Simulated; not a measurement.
A set of cells, compared by their volume per atom.

Cell A: BeSnN2 (Pna2₁), 16 atoms in the cell; this is a structure built by hand that this text hasn't matched to a measured one, k-point mesh 8×8×6 on the run's own vectors.
```
CELL_PARAMETERS angstrom
      0.00000     0.00000     5.10271
      5.48534     0.00000     0.00000
      0.00000     6.22734     0.00000
ATOMIC_POSITIONS crystal
  Sn 0.99696 0.60407 0.87798
  Sn 0.49696 0.39593 0.12202
  Sn 0.49696 0.89593 0.37798
  Sn 0.99696 0.10407 0.62202
  Be 0.99941 0.07530 0.12477
  Be 0.49941 0.92470 0.87523
  Be 0.49941 0.42470 0.62477
  Be 0.99941 0.57530 0.37523
  N  0.40567 0.60504 0.85065
  N  0.90567 0.39496 0.14935
  N  0.90567 0.89496 0.35065
  N  0.40567 0.10504 0.64935
  N  0.34398 0.55070 0.40038
  N  0.84398 0.44930 0.59962
  N  0.84398 0.94930 0.90038
  N  0.34398 0.05070 0.09962
```

Cell B: BeSnN2 (R-3m), 4 atoms in the cell; this is a structure built by hand that this text hasn't matched to a measured one, k-point mesh 14×14×14 on the run's own vectors.
```xyz
4
Lattice="-1.5200 2.6327 0.0000 -3.0400 0.0000 0.0000 -1.5200 0.8776 4.7885" Properties=species:S:1:pos:R:3 pbc="T T T"
Be    -3.0400     3.5103     4.7885
Sn    -3.0400     1.7552     2.3942
N     -4.5600     2.6327     3.6996
N     -1.5200     0.8776     1.0889
```

Plane-wave PAW calculations with the program, its default PAW set. Each column's cells are at rest at that level. The structures are the rest points that the relaxations reached, not proven lowest. The meshes named are those of the closing points.

Values (Å³):

```json
[
 {"system": "A", "PBE+D3(BJ)": "10.89", "r2SCAN+D4 (own geometry)": "10.84"},
 {"system": "B", "PBE+D3(BJ)": "9.58", "r2SCAN+D4 (own geometry)": "9.56"}
]
```

With PBE+D3(BJ) the value of A exceeds that of B by 1.31 Å³. With r2SCAN+D4 (own geometry) the value of A exceeds that of B by 1.28 Å³.
